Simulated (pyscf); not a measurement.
Structures and frequencies: ωB97X-D3(BJ)/def2-SVP in PySCF.

**Question.** `[F][C][O][SiH3]` [singlet] + `[FH]` -> `[F][CH]([F])[O][SiH3]`
Surface: singlet. Broken: F–H. Formed: C–F, C–H. Give ΔE‡ and ΔE from ωB97M-D3(BJ)/def2-TZVP, relative to the separated reactants.

**Answer.** ΔE‡ = 11.4 kcal/mol, ΔE = -54.1 kcal/mol. Zero-point energy shifts the barrier by +1.3 kcal/mol. It is an insertion, with an imaginary mode of 1252i cm⁻¹. On the reactant side the descent ends in a bound adduct, 10.7 kcal/mol under the separated species and 21.0 kcal/mol under the saddle at ωB97X-D3(BJ)/def2-TZVP. This is the saddle that the search found; another between the same sides may lie lower.
